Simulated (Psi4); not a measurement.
# Two attempts at CH2NO (SMILES [NH]C=O)

Aim: energy and forces of CH2NO at UPBE0-1/3/pcSseg-2 (density fitting).

The calculation is run with Psi4 1.11.

## Step 1: The structure to begin with

CH2NO has 5 atoms, charge 0, and is taken as a doublet. SMILES: `[NH]C=O`. The coordinates come from a GFN2-xTB relaxation. This is one conformer, not always the lowest.

Bond lengths: N1–C2 1.289 Å, C2–O3 1.238 Å, N1–H4 1.014 Å, C2–H5 1.091 Å. Angles: N1–C2–O3 116.9°, N1–C2–H5 118.8°, O3–C2–H5 124.3°, C2–N1–H4 117.7°.

## Step 2: First attempt

ch2no.xyz

```xyz
5
CH2NO
N     -0.692170     0.521270    -0.310490
C      0.378250     0.047220     0.229380
O      0.568680    -1.171090     0.121450
H     -1.307920    -0.128300    -0.787250
H      1.053160     0.730900     0.746910
```

run.py

```python
import numpy as np
from ase.calculators.psi4 import Psi4
from ase.io import read

mol = read('ch2no.xyz')
calc = Psi4(atoms=mol, method='pbe0-13', basis='pcSseg-2', memory='1600MB', num_threads=1, charge=0, multiplicity=2, label='ch2no', reference='rks')
calc.psi4.set_options({'scf_type': 'disk_df'})
mol.calc = calc

forces = mol.get_forces()
print(f'energy: {mol.get_potential_energy():.6f} eV')
print('forces / eV A^-1')
print(np.round(forces, 5))
```

Launch:

```
$ python run.py
```

ch2no.dat:

```text
gradient() will perform analytic gradient computation.

   => Loading Basis Set <=

    Name: PCSSEG-2
    Role: ORBITAL
    Keyword: BASIS

         ---------------------------------------------------------
                                   SCF
                              RKS Reference
                        1 Threads,   1525 MiB Core
         ---------------------------------------------------------

  ==> Geometry <==

    Molecular point group: c1
    Full point group: C1

    Geometry (in Angstrom), charge = 0, multiplicity = 2:

       Center              X                  Y                   Z               Mass
    ------------   -----------------  -----------------  -----------------  -----------------
         N           -0.775910561263     0.754337456289    -0.317457664575    14.003074004430
         C            0.294509438737     0.280287456289     0.222412335425    12.000000000000
         O            0.484939438737    -0.938022543711     0.114482335425    15.994914619570
         H           -1.391660561263     0.104767456289    -0.794217664575     1.007825032230
         H            0.969419438737     0.963967456289     0.739942335425     1.007825032230

  Running in c1 symmetry.

  Rotational constants: A =      2.21377  B =      0.47022  C =      0.38784 [cm^-1]
  Rotational constants: A =  66367.24710  B =  14096.70405  C =  11627.06319 [MHz]
  Nuclear repulsion =   65.542117743121992

  Charge       = 0
  Multiplicity = 2
  Electrons    = 23
  Nalpha       = 12
  Nbeta        = 11

  ==> Algorithm <==

  SCF Algorithm Type is DISK_DF.
  DIIS enabled.
  MOM disabled.
  Fractional occupation disabled.
  Guess Type is SAD.
  Energy threshold   = 1.00e-08
  Density threshold  = 1.00e-08
  Integral threshold = 1.00e-12

  ==> Primary Basis <==

  Basis Set: PCSSEG-2
    Blend: PCSSEG-2
    Number of shells: 48
    Number of basis functions: 136
    Number of Cartesian functions: 153
    Spherical Harmonics?: true
    Max angular momentum: 3
```

On the terminal:

```text
Traceback (most recent call last):
  File "run.py", line 10, in <module>
    forces = mol.get_forces()
RuntimeError:
Fatal Error: RHF: RHF reference is only for singlets.
```

Run time: 1.7 s. Hardware: 1 thread of AMD EPYC 7B13 (Zen 3), shared host; peak memory 0.17 GiB.

## Step 3: What went wrong

The input was rejected.

The log says `Fatal Error: RHF: RHF reference is only for singlets.`. To mend it: reference UKS in place of RKS.

## Step 4: Try two

ch2no.xyz is that of step 2.

run.py

```python
import numpy as np
from ase.calculators.psi4 import Psi4
from ase.io import read

atoms = read('ch2no.xyz')
calc = Psi4(atoms=atoms, method='pbe0-13', basis='pcSseg-2', memory='1600MB', num_threads=1, charge=0, multiplicity=2, label='calc', reference='uks')
calc.psi4.set_options({'scf_type': 'disk_df'})
atoms.calc = calc

forces = atoms.get_forces()
print(f'energy: {atoms.get_potential_energy():.6f} eV')
print('forces / eV A^-1')
print(np.round(forces, 5))
```

Launch:

```
$ python run.py
```

calc.dat, cut to the lines that bear on the results:

```text
[...]
  Running in c1 symmetry.
[...]
  Nuclear repulsion =   65.542117743121992
[...]
  Multiplicity = 2
[...]
  Nalpha       = 12
  Nbeta        = 11
[...]
    Number of basis functions: 136
[...]
   @DF-UKS iter   1:  -168.94089853372782   -4.14313e-01   4.16343e-03 ADIIS/DIIS
[...]
   @DF-UKS iter  21:  -169.07598407537097    2.15266e-10   7.23453e-09 DIIS
[...]
   @S^2 Observed:                7.591787278E-01
[...]
  @DF-UKS Final Energy:  -169.07598407537097
   => Energetics <=
    Nuclear Repulsion Energy =             65.5421177431219917
    One-Electron Energy =                -359.5027730755716675
    Two-Electron Energy =                 139.4220282135707123
    DFT Exchange-Correlation Energy =     -14.5373569564920100
    Empirical Dispersion Energy =           0.0000000000000000
    VV10 Nonlocal Energy =                  0.0000000000000000
    Total Energy =                       -169.0759840753709682
[...]
 Multipole Moments:
 ------------------------------------------------------------------------------------
     Multipole            Electronic (a.u.)      Nuclear  (a.u.)        Total (a.u.)
 ------------------------------------------------------------------------------------
 L = 1.  Multiply by 2.5417464519 to convert [e a0] to [Debye]
 Dipole X            :          0.4453859           -0.3912544            0.0541315
 Dipole Y            :         -0.7063750            0.9952082            0.2888332
 Dipole Z            :          0.1336764           -0.0494093            0.0842671
 Magnitude           :                                                    0.3057054
[...]
  -Total Gradient:
     Atom            X                  Y                   Z
    ------   -----------------  -----------------  -----------------
       1        0.004740689343     0.000079288731     0.002919763755
       2        0.000209306631    -0.018580815694    -0.003406369898
       3       -0.003235879654     0.013240036037     0.000571737817
       4        0.000586345895     0.000626800399     0.000391310823
       5       -0.002309398284     0.004572672901    -0.000492792644
[...]
```

On the terminal:

```text
energy: -4600.791870 eV
forces / eV A^-1
[[-0.24378 -0.00408 -0.15014]
 [-0.01076  0.95546  0.17516]
 [ 0.1664  -0.68083 -0.0294 ]
 [-0.03015 -0.03223 -0.02012]
 [ 0.11875 -0.23514  0.02534]]
```

Run time: 20 s. Hardware: 1 thread of AMD EPYC 7B13 (Zen 3), shared host; peak memory 0.61 GiB.

## Step 5: What came out

At UPBE0-1/3/pcSseg-2 (density fitting):

| quantity | value |
| --- | --- |
| total energy | -169.07598 Eh |
| dipole moment | 0.78 D |
| HOMO energy (highest over α and β) | -8.54 eV |
| LUMO energy (lowest over α and β) | -4.43 eV |
| ⟨S²⟩ | 0.759 |
| largest force on an atom | 0.971 eV/Å |

In words: The largest force is 0.97 eV/Å: the shape isn't a stationary point for this species at this level.
